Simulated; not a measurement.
**Nudged elastic band run: C3H6FNS**

Input file:

```yaml
crystal:
  periodic: [false, false, false]
  atoms:
    - { symbol: F, position_ang: [-1.881701, -1.155892, 0.858128] }
    - { symbol: C, position_ang: [-1.292211, -0.618933, -0.250571] }
    - { symbol: "N", position_ang: [0.037723, -1.077766, -0.379356] }
    - { symbol: C, position_ang: [0.918365, -0.232976, 0.405214] }
    - { symbol: C, position_ang: [0.552282, 1.228699, 0.132272] }
    - { symbol: S, position_ang: [-1.258705, 1.226933, -0.064524] }
    - { symbol: H, position_ang: [-1.900201, -0.894784, -1.125408] }
    - { symbol: H, position_ang: [0.312305, -1.111923, -1.357062] }
    - { symbol: H, position_ang: [0.759301, -0.460176, 1.470791] }
    - { symbol: H, position_ang: [1.969489, -0.453559, 0.168238] }
    - { symbol: H, position_ang: [1.027484, 1.605349, -0.788279] }
    - { symbol: H, position_ang: [0.832968, 1.889828, 0.964659] }
basis:
  gaussian: { orbitals: def2-SVP }
hamiltonian:
  xc: pbe0
  dispersion: d4
neb:
  order_check: false
  images: 9
  f_tol: 0.03
  max_iterations: 48
  final_atoms:
    - { symbol: F, position_ang: [-2.03680499, -1.40386732, 0.82075016] }
    - { symbol: C, position_ang: [-2.03147207, -0.59892632, -0.23259172] }
    - { symbol: "N", position_ang: [0.7438637, -0.86751887, -0.34649944] }
    - { symbol: C, position_ang: [1.03005303, 0.16057333, 0.5273626] }
    - { symbol: C, position_ang: [1.12714844, 1.45982447, 0.21010442] }
    - { symbol: S, position_ang: [-2.16424941, 0.99263732, -0.13717147] }
    - { symbol: H, position_ang: [-1.96868994, -1.19087823, -1.15608579] }
    - { symbol: H, position_ang: [0.91265302, -0.67715575, -1.3279451] }
    - { symbol: H, position_ang: [1.08539648, -0.15138828, 1.57567226] }
    - { symbol: H, position_ang: [1.04340743, -1.79306557, -0.06705767] }
    - { symbol: H, position_ang: [1.05274693, 1.81023685, -0.82315809] }
    - { symbol: H, position_ang: [1.28304637, 2.20432835, 0.99072183] }
  initial_path:
    images:
      - { positions_ang: [[-1.881701, -1.155892, 0.858128], [-1.292211, -0.618933, -0.250571], [0.037723, -1.077766, -0.379356], [0.918365, -0.232976, 0.405214], [0.552282, 1.228699, 0.132272], [-1.258705, 1.226933, -0.064524], [-1.900201, -0.894784, -1.125408], [0.312305, -1.111923, -1.357062], [0.759301, -0.460176, 1.470791], [1.969489, -0.453559, 0.168238], [1.027484, 1.605349, -0.788279], [0.832968, 1.889828, 0.964659]] }
      - { positions_ang: [[-1.82281024, -1.14747567, 0.87983048], [-1.27677324, -0.61947845, -0.25072002], [0.05957676, -1.06571595, -0.38986478], [0.93767677, -0.20414885, 0.41320173], [0.54346916, 1.24636582, 0.13087476], [-1.25760476, 1.22107361, -0.10281141], [-1.88598642, -0.92309033, -1.10476909], [0.34118934, -1.04866872, -1.36405788], [0.76022466, -0.43490871, 1.48547453], [1.84834856, -0.61954196, 0.13563271], [1.02639753, 1.62833483, -0.77254136], [0.80339087, 1.91205436, 0.97385234]] }
      - { positions_ang: [[-1.76391948, -1.13905933, 0.90153297], [-1.26133547, -0.6200239, -0.25086904], [0.08143053, -1.05366591, -0.40037357], [0.95698855, -0.17532169, 0.42118945], [0.53465632, 1.26403264, 0.12947752], [-1.25650452, 1.21521423, -0.14109882], [-1.87177184, -0.95139665, -1.08413018], [0.37007369, -0.98541444, -1.37105375], [0.76114832, -0.40964141, 1.50015806], [1.72720812, -0.78552492, 0.10302742], [1.02531105, 1.65132066, -0.75680373], [0.77381374, 1.93428073, 0.98304568]] }
      - { positions_ang: [[-1.70502872, -1.130643, 0.92323545], [-1.24589771, -0.62056934, -0.25101806], [0.10328429, -1.04161586, -0.41088235], [0.97630032, -0.14649454, 0.42917718], [0.52584347, 1.28169946, 0.12808027], [-1.25540428, 1.20935484, -0.17938623], [-1.85755726, -0.97970298, -1.06349127], [0.39895803, -0.92216017, -1.37804963], [0.76207198, -0.38437412, 1.51484159], [1.60606768, -0.95150787, 0.07042213], [1.02422458, 1.67430649, -0.74106609], [0.74423661, 1.95650709, 0.99223902]] }
      - { positions_ang: [[-1.64613795, -1.12222667, 0.94493793], [-1.23045995, -0.62111479, -0.25116708], [0.12513805, -1.02956582, -0.42139113], [0.99561209, -0.11766739, 0.4371649], [0.51703063, 1.29936628, 0.12668303], [-1.25430404, 1.20349546, -0.21767364], [-1.84334268, -1.0080093, -1.04285236], [0.42784238, -0.85890589, -1.38504551], [0.76299564, -0.35910682, 1.52952512], [1.48492724, -1.11749083, 0.03781684], [1.02313811, 1.69729232, -0.72532846], [0.71465948, 1.97873345, 1.00143235]] }
      - { positions_ang: [[-1.58724719, -1.11381034, 0.96664042], [-1.21502219, -0.62166024, -0.2513161], [0.14699182, -1.01751577, -0.43189992], [1.01492387, -0.08884024, 0.44515263], [0.50821779, 1.31703311, 0.12528579], [-1.25320379, 1.19763607, -0.25596106], [-1.8291281, -1.03631563, -1.02221345], [0.45672672, -0.79565161, -1.39204138], [0.76391929, -0.33383953, 1.54420865], [1.3637868, -1.28347379, 0.00521155], [1.02205164, 1.72027815, -0.70959082], [0.68508235, 2.00095981, 1.01062569]] }
      - { positions_ang: [[-1.67715875, -1.17182173, 0.93746237], [-1.37831216, -0.61711346, -0.24757122], [0.2663662, -0.98751639, -0.41481982], [1.0179497, -0.03895752, 0.46159462], [0.63200392, 1.34559138, 0.14224952], [-1.43541292, 1.15663632, -0.23220314], [-1.85704047, -1.06722815, -1.04898792], [0.54791198, -0.77195244, -1.37922213], [0.82821473, -0.29734928, 1.55050137], [1.29971092, -1.38539215, -0.00924229], [1.0281907, 1.73826989, -0.73230427], [0.80467516, 2.04163352, 1.00664492]] }
      - { positions_ang: [[-1.76707031, -1.22983313, 0.90828432], [-1.54160214, -0.61256667, -0.24382635], [0.38574057, -0.95751701, -0.39773972], [1.02097553, 0.01092519, 0.47803662], [0.75579005, 1.37414965, 0.15921324], [-1.61762204, 1.11563657, -0.20844522], [-1.88495284, -1.09814067, -1.07576239], [0.63909724, -0.74825326, -1.36640287], [0.89251017, -0.26085903, 1.5567941], [1.23563505, -1.4873105, -0.02369614], [1.03432975, 1.75626163, -0.75501773], [0.92426796, 2.08230723, 1.00266415]] }
      - { positions_ang: [[-1.85698187, -1.28784452, 0.87910626], [-1.70489211, -0.60801989, -0.24008147], [0.50511495, -0.92751763, -0.38065963], [1.02400137, 0.06080791, 0.49447861], [0.87957618, 1.40270792, 0.17617697], [-1.79983116, 1.07463682, -0.1846873], [-1.91286521, -1.12905319, -1.10253686], [0.7302825, -0.72455409, -1.35358361], [0.95680561, -0.22436878, 1.56308682], [1.17155918, -1.58922886, -0.03814998], [1.04046881, 1.77425337, -0.77773118], [1.04386076, 2.12298094, 0.99868338]] }
      - { positions_ang: [[-1.94689343, -1.34585592, 0.84992821], [-1.86818209, -0.60347311, -0.2363366], [0.62448932, -0.89751825, -0.36357953], [1.0270272, 0.11069062, 0.51092061], [1.00336231, 1.4312662, 0.1931407], [-1.98204028, 1.03363707, -0.16092939], [-1.94077758, -1.15996571, -1.12931133], [0.82146776, -0.70085492, -1.34076435], [1.02110104, -0.18787853, 1.56937954], [1.1074833, -1.69114721, -0.05260383], [1.04660787, 1.79224511, -0.80044464], [1.16345357, 2.16365465, 0.9947026]] }
      - { positions_ang: [[-2.03680499, -1.40386732, 0.82075016], [-2.03147207, -0.59892632, -0.23259172], [0.7438637, -0.86751887, -0.34649944], [1.03005303, 0.16057333, 0.5273626], [1.12714844, 1.45982447, 0.21010442], [-2.16424941, 0.99263732, -0.13717147], [-1.96868994, -1.19087823, -1.15608579], [0.91265302, -0.67715575, -1.3279451], [1.08539648, -0.15138828, 1.57567226], [1.04340743, -1.79306557, -0.06705767], [1.05274693, 1.81023685, -0.82315809], [1.28304637, 2.20432835, 0.99072183]] }
```

Launched with:

```bash
$ dft run input.yaml --threads 2 --pin off --max-ram 3072MiB --backend cpu --events-out ev --progress --plain --runs-dir out
```

Output, in part (warnings, iteration lines, the closing report on the highest movable image, with atoms numbered from 0):

```
NEB end point (image 0): max|allowed force component| = 6.776e-3 eV/Å (the criterion of neb.relax_end_points is 1.000e-2)
NEB end point (image 10): max|allowed force component| = 1.885e-2 eV/Å (the criterion of neb.relax_end_points is 1.000e-2)
NEB iter   1: max|band force component| = 4.200e0 eV/Å  barrier→ = 4.2566 eV  barrier← = 2.6726 eV  Δτ_max = 0.1982 Å  (310 SCF iters)
NEB iter   2: max|band force component| = 2.459e0 eV/Å  barrier→ = 4.0608 eV  barrier← = 2.4768 eV  Δτ_max = 0.2000 Å  (278 SCF iters)
NEB iter   3: max|band force component| = 3.746e0 eV/Å  barrier→ = 4.1918 eV  barrier← = 2.6078 eV  Δτ_max = 0.1015 Å  (289 SCF iters)
NEB iter   4: max|band force component| = 2.089e0 eV/Å  barrier→ = 3.9224 eV  barrier← = 2.3384 eV  Δτ_max = 0.1022 Å  (276 SCF iters)
NEB iter   5: max|band force component| = 1.259e0 eV/Å  barrier→ = 3.6481 eV  barrier← = 2.0641 eV  Δτ_max = 0.1002 Å  (273 SCF iters)
NEB iter   6: max|band force component| = 2.528e0 eV/Å  barrier→ = 3.7386 eV  barrier← = 2.1546 eV  Δτ_max = 0.0500 Å  (273 SCF iters)
NEB iter   7: max|band force component| = 5.029e-1 eV/Å  barrier→ = 3.7231 eV  barrier← = 2.1391 eV  Δτ_max = 0.0800 Å  (278 SCF iters)
NEB iter   8: max|band force component| = 5.707e-1 eV/Å  barrier→ = 3.7107 eV  barrier← = 2.1267 eV  Δτ_max = 0.0407 Å  (279 SCF iters)
NEB iter   9: max|band force component| = 6.171e-1 eV/Å  barrier→ = 3.6930 eV  barrier← = 2.1090 eV  Δτ_max = 0.0199 Å  (273 SCF iters)
NEB iter  10: max|band force component| = 5.242e-1 eV/Å  barrier→ = 3.6836 eV  barrier← = 2.0996 eV  CI = image 4  Δτ_max = 0.0398 Å  (263 SCF iters)
NEB iter  11: max|band force component| = 4.644e-1 eV/Å  barrier→ = 3.7048 eV  barrier← = 2.1208 eV  CI = image 4  Δτ_max = 0.0201 Å  (263 SCF iters)
NEB iter  12: max|band force component| = 2.425e-1 eV/Å  barrier→ = 3.7055 eV  barrier← = 2.1215 eV  CI = image 4  Δτ_max = 0.0400 Å  (262 SCF iters)
NEB iter  13: max|band force component| = 4.958e-1 eV/Å  barrier→ = 3.7052 eV  barrier← = 2.1212 eV  CI = image 4  Δτ_max = 0.0199 Å  (246 SCF iters)
NEB iter  14: max|band force component| = 3.900e-1 eV/Å  barrier→ = 3.7051 eV  barrier← = 2.1211 eV  CI = image 4  Δτ_max = 0.0199 Å  (237 SCF iters)
NEB iter  15: max|band force component| = 2.909e-1 eV/Å  barrier→ = 3.7051 eV  barrier← = 2.1211 eV  CI = image 4  Δτ_max = 0.0099 Å  (231 SCF iters)
NEB iter  16: max|band force component| = 1.461e-1 eV/Å  barrier→ = 3.7051 eV  barrier← = 2.1211 eV  CI = image 4  Δτ_max = 0.0099 Å  (217 SCF iters)
NEB iter  17: max|band force component| = 3.264e-1 eV/Å  barrier→ = 3.7051 eV  barrier← = 2.1211 eV  CI = image 4  Δτ_max = 0.0049 Å  (211 SCF iters)
NEB iter  18: max|band force component| = 1.470e-1 eV/Å  barrier→ = 3.7051 eV  barrier← = 2.1211 eV  CI = image 4  Δτ_max = 0.0049 Å  (204 SCF iters)
NEB iter  19: max|band force component| = 8.529e-2 eV/Å  barrier→ = 3.7051 eV  barrier← = 2.1211 eV  CI = image 4  Δτ_max = 0.0099 Å  (196 SCF iters)
NEB iter  20: max|band force component| = 2.187e-1 eV/Å  barrier→ = 3.7051 eV  barrier← = 2.1211 eV  CI = image 4  Δτ_max = 0.0048 Å  (201 SCF iters)
NEB iter  21: max|band force component| = 8.856e-2 eV/Å  barrier→ = 3.7051 eV  barrier← = 2.1211 eV  CI = image 4  Δτ_max = 0.0099 Å  (187 SCF iters)
NEB iter  22: max|band force component| = 3.924e-1 eV/Å  barrier→ = 3.7051 eV  barrier← = 2.1211 eV  CI = image 4  Δτ_max = 0.0049 Å  (196 SCF iters)
NEB iter  23: max|band force component| = 1.197e-1 eV/Å  barrier→ = 3.7051 eV  barrier← = 2.1211 eV  CI = image 4  Δτ_max = 0.0098 Å  (196 SCF iters)
NEB iter  24: max|band force component| = 7.833e-2 eV/Å  barrier→ = 3.7051 eV  barrier← = 2.1211 eV  CI = image 4  Δτ_max = 0.0099 Å  (204 SCF iters)
NEB iter  25: max|band force component| = 2.893e-1 eV/Å  barrier→ = 3.7051 eV  barrier← = 2.1211 eV  CI = image 4  Δτ_max = 0.0049 Å  (197 SCF iters)
NEB iter  26: max|band force component| = 8.773e-2 eV/Å  barrier→ = 3.7051 eV  barrier← = 2.1211 eV  CI = image 4  Δτ_max = 0.0096 Å  (187 SCF iters)
NEB iter  27: max|band force component| = 1.268e-1 eV/Å  barrier→ = 3.7051 eV  barrier← = 2.1211 eV  CI = image 4  Δτ_max = 0.0048 Å  (191 SCF iters)
NEB iter  28: max|band force component| = 1.046e-1 eV/Å  barrier→ = 3.7051 eV  barrier← = 2.1211 eV  CI = image 4  Δτ_max = 0.0048 Å  (180 SCF iters)
NEB iter  29: max|band force component| = 2.109e-2 eV/Å  barrier→ = 3.7051 eV  barrier← = 2.1211 eV  CI = image 4  Δτ_max = 0.0000 Å  (452 SCF iters)
Total energy: -18226.71517339 eV, -669.8194281109 hartree
Atom 0 at    -1.611560    -1.207977     0.939559 Å, force    -0.000004    -0.000007     0.000003 eV/Å
Atom 1 at    -1.217791    -0.634217    -0.221850 Å, force     0.000001     0.000018    -0.000005 eV/Å
Atom 2 at     0.226679    -0.934683    -0.405307 Å, force     0.000008     0.000023     0.000009 eV/Å
Atom 3 at     1.039163    -0.032658     0.467834 Å, force    -0.000023    -0.000000    -0.000012 eV/Å
Atom 4 at     0.591339     1.339920     0.148490 Å, force     0.000025    -0.000008     0.000008 eV/Å
Atom 5 at    -1.287957     1.167851    -0.197692 Å, force    -0.000013    -0.000011    -0.000000 eV/Å
Atom 6 at    -1.823268    -1.044950    -1.045416 Å, force     0.000001    -0.000001    -0.000000 eV/Å
Atom 7 at     0.480073    -0.799288    -1.384097 Å, force     0.000000    -0.000013    -0.000002 eV/Å
Atom 8 at     0.759787    -0.321204     1.489726 Å, force     0.000004    -0.000001     0.000000 eV/Å
Atom 9 at     1.188798    -1.410909     0.036984 Å, force     0.000007    -0.000003     0.000001 eV/Å
Atom 10 at     1.003282     1.777819    -0.773684 Å, force    -0.000002    -0.000000    -0.000001 eV/Å
Atom 11 at     0.728554     2.045094     0.979554 Å, force    -0.000002     0.000001    -0.000001 eV/Å
Dipole moment:     0.116491    -0.245890    -0.469461 e Å
```

It converged. Neighbouring images differ by up to 1.6 eV, so the band resolves the path poorly. A vibrational analysis at the climbing image gives one clearly imaginary mode, 1494i cm⁻¹: a first-order saddle point. The orbitals stay closed-shell, which can raise the energy where a bond breaks towards radicals; this wasn't checked here.

Final band (atoms are numbered from 1 in the order of the input):

```csv
image,path coordinate (Å),energy (eV),C2–N3 (Å),C4–H10 (Å),C5–S6 (Å)
0,0.00,0.00,1.41,1.10,1.82
1,0.40,0.16,1.41,1.10,1.84
2,0.80,1.00,1.39,1.11,1.87
3,1.20,2.61,1.40,1.19,1.89
4,1.60,3.71,1.49,1.45,1.92
5,2.00,3.10,1.59,1.78,2.01
6,2.40,2.55,1.83,1.97,2.33
7,2.81,2.00,2.20,2.04,2.66
8,3.21,1.69,2.50,2.06,2.95
9,3.61,1.60,2.68,2.05,3.21
10,4.01,1.58,2.79,2.04,3.34
```

Time of the run: 15 min on 2 threads of Arm Neoverse V1 (shared host), peak memory 0.29 GiB.
